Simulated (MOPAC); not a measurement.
MOPAC input (AM1):

```
AM1 1SCF UHF MS=0.5 GEO-OK AUX(PRECISION=9) THREADS=1
C2H4N

C    -0.00546700 1   -0.33997900 1    0.73796600 1
N     0.02394900 1    0.91170200 1   -0.00302400 1
C    -0.01251700 1   -0.34468200 1   -0.73569500 1
H    -0.92089600 1   -0.54042700 1    1.28685000 1
H    -0.93314900 1   -0.54860100 1   -1.27450500 1
H     0.90328300 1   -0.58837300 1    1.27827700 1
H     0.89102900 1   -0.59654700 1   -1.28307900 1
```

From the output:

```
                                                       MOPAC v23.2.5 Linux

          FINAL HEAT OF FORMATION =         70.29900 KCAL/MOL =     294.13102 KJ/MOL

          COSMO AREA              =         81.14 SQUARE ANGSTROMS
          COSMO VOLUME            =         63.41 CUBIC ANGSTROMS

          IONIZATION POTENTIAL    =         11.099628 EV
          ALPHA SOMO LUMO (EV)    =        -11.100  2.850
          BETA  SOMO LUMO (EV)    =        -11.280  0.396
          NO. OF ALPHA ELECTRONS  =          9
          NO. OF BETA  ELECTRONS  =          8
          MOLECULAR WEIGHT        =         42.0603         POINT GROUP:  C2v

          MOLECULAR DIMENSIONS (Angstroms)

            Atom       Atom       Distance
            H     6    H     5     3.14496
            H     7    H     4     2.97245
            H     4    N     2     1.48071

          SCF CALCULATIONS        =          1

   ATOM   CHEMICAL          X               Y               Z
  NUMBER   SYMBOL      (ANGSTROMS)     (ANGSTROMS)     (ANGSTROMS)

     1       C         -0.00546700  *  -0.33997900  *   0.73796600  *
     2       N          0.02394900  *   0.91170200  *  -0.00302400  *
     3       C         -0.01251700  *  -0.34468200  *  -0.73569500  *
     4       H         -0.92089600  *  -0.54042700  *   1.28685000  *
     5       H         -0.93314900  *  -0.54860100  *  -1.27450500  *
     6       H          0.90328300  *  -0.58837300  *   1.27827700  *
     7       H          0.89102900  *  -0.59654700  *  -1.28307900  *

                             CARTESIAN COORDINATES

   1    C       -0.005467000    -0.339979000     0.737966000
   2    N        0.023949000     0.911702000    -0.003024000
   3    C       -0.012517000    -0.344682000    -0.735695000
   4    H       -0.920896000    -0.540427000     1.286850000
   5    H       -0.933149000    -0.548601000    -1.274505000
   6    H        0.903283000    -0.588373000     1.278277000
   7    H        0.891029000    -0.596547000    -1.283079000

           Empirical Formula: C2 H4 N  =     7 atoms

      MOLECULAR POINT GROUP   :   C2v

          ALPHA EIGENVALUES
 -39.76365 -24.49510 -24.06817 -17.45182 -15.56548 -13.52767 -12.98869 -11.59752
 -11.09963   2.85008   3.42883   3.63416   3.78100   4.18602   4.54454   4.60913

           BETA EIGENVALUES
 -38.93898 -24.05585 -22.89501 -16.70848 -15.12966 -13.12018 -12.84635 -11.28023
   0.39644   2.89830   3.87512   3.96604   4.15080   4.21539   4.61231   4.68101

              NET ATOMIC CHARGES AND DIPOLE CONTRIBUTIONS

  ATOM NO.   TYPE          CHARGE      No. of ELECS.   s-Pop       p-Pop
    1          C          -0.233979        4.2340     1.22837     3.00561
    2          N          -0.079391        5.0794     1.85981     3.21959
    3          C          -0.233979        4.2340     1.22837     3.00561
    4          H           0.136837        0.8632     0.86316
    5          H           0.136837        0.8632     0.86316
    6          H           0.136838        0.8632     0.86316
    7          H           0.136837        0.8632     0.86316
 DIPOLE           X         Y         Z       TOTAL
 POINT-CHG.    -0.028    -1.073     0.004     1.073
 HYBRID        -0.019    -0.736     0.002     0.736
 SUM           -0.048    -1.808     0.006     1.809

          ATOMIC ORBITAL ELECTRON POPULATIONS

     Atom    s        px        py        pz
    1  C   1.22837   1.04892   1.02144   0.93525
    2  N   1.85981   1.04453   1.06647   1.10858
    3  C   1.22837   1.04889   1.02073   0.93598
    4  H   0.86316
    5  H   0.86316
    6  H   0.86316
    7  H   0.86316

                    (SZ)    =    0.500000
                    (S**2)  =    0.757600

          ATOMIC ORBITAL SPIN POPULATIONS

    Atom   Total    s     px     py     pz
         Atomic
    1  C -0.0734 -0.007 -0.016 -0.046 -0.004
    2  N  1.0190  0.017  0.921  0.016  0.064
    3  C -0.0734 -0.007 -0.016 -0.046 -0.004
    4  H  0.0319  0.032
    5  H  0.0319  0.032
    6  H  0.0319  0.032
    7  H  0.0319  0.032

 **********************
 *                    *
 * JOB ENDED NORMALLY *
 *                    *
 **********************

 == MOPAC DONE ==
```

The geometry given is a B3LYP-D3(BJ)/def2-TZVP minimum.
